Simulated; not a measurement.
# Isomers

Structures of C$_{2}$H$_{3}$OS (charge +1), closed shell, relaxed at PBE0-D4/def2-TZVP (vibrations not checked; lower isomers may exist, and structures with a doubtful reference or unclear bonds are left out). Program: an electronic-structure code. Basis: def2-TZVPP. Cores are frozen in the correlated methods. B3LYP uses VWN-RPA correlation.

Rank them by CCSD(T) energy, lowest first, and give each one's height above the lowest. Links in brackets join atoms within 1.22 times the sum of their covalent radii (1.1 for two metals). (An estimate is asked for; the value comes from the calculation.)
A.
C₂H₃OS ([OH][CH][CH][S]), total charge +1
```
7
angstrom
O -0.3885 1.0345 1.0766
C -0.2222 -0.1084 0.5675
C 0.2822 -0.3636 -0.7540
S 0.4208 -1.8980 -1.2263
H -0.1455 1.7862 0.5012
H -0.4967 -0.9387 1.2186
H 0.5499 0.4880 -1.3837
```
B.
C₂H₃OS ([OH][C]1[CH2][S]1), total charge +1
```
7
angstrom
O -1.3110 -0.8139 -0.4011
C -0.2135 -0.2948 -0.0573
C 0.5907 -0.1849 1.1277
S 1.0849 0.5752 -0.5344
H -1.5478 -0.6760 -1.3378
H 1.1912 -1.0360 1.4394
H 0.3072 0.5325 1.8938
```
C.
C₂H₃OS ([OH][S]1[CH][CH]1), total charge +1
```
7
angstrom
O -0.6869 1.3526 0.6100
C -0.1317 -1.1556 -0.0240
C 0.5994 -0.4534 -0.8342
S 0.4868 0.2749 0.7349
H -0.5992 2.0447 1.2884
H -0.7704 -2.0009 0.1927
H 1.0340 -0.2677 -1.8068
```
D.
C₂H₃OS ([CH3][S][C][O]), total charge +1
```
7
angstrom
C -0.5853 0.7619 -0.1104
S 0.8616 0.1785 0.8706
C 1.0324 -1.3048 0.2159
O 1.1891 -2.3362 -0.2053
H -0.3157 0.8109 -1.1624
H -0.7384 1.7630 0.2972
H -1.4436 0.1268 0.0944
```

The calculation gives: D (0.00 kcal/mol), B (15.31 kcal/mol), A (24.49 kcal/mol), C (39.08 kcal/mol). Heights count from the lowest.

Do PBE-D4, r2SCAN-D4, PBE0-D4, B3LYP-D4, wB97M-V, HF, MP2 give the same order? (Judge from chemistry; the calculation decides.)

By the calculation: All do.

The T1 diagnostic stays at or below 0.019. The restricted Hartree–Fock reference is unstable towards an unrestricted one at one or more of these structures.

For scale, one of the runs: CCSD(T)/def2-TZVPP, 177 basis functions, launched by `dft run in.yaml --threads 2 --pin off --events-out ev --progress --plain --max-ram 4352MiB`. Hardware: 2 CPU threads of an Arm Neoverse V2, shared host. Wall time 46 s; peak host memory 1.6 GiB.
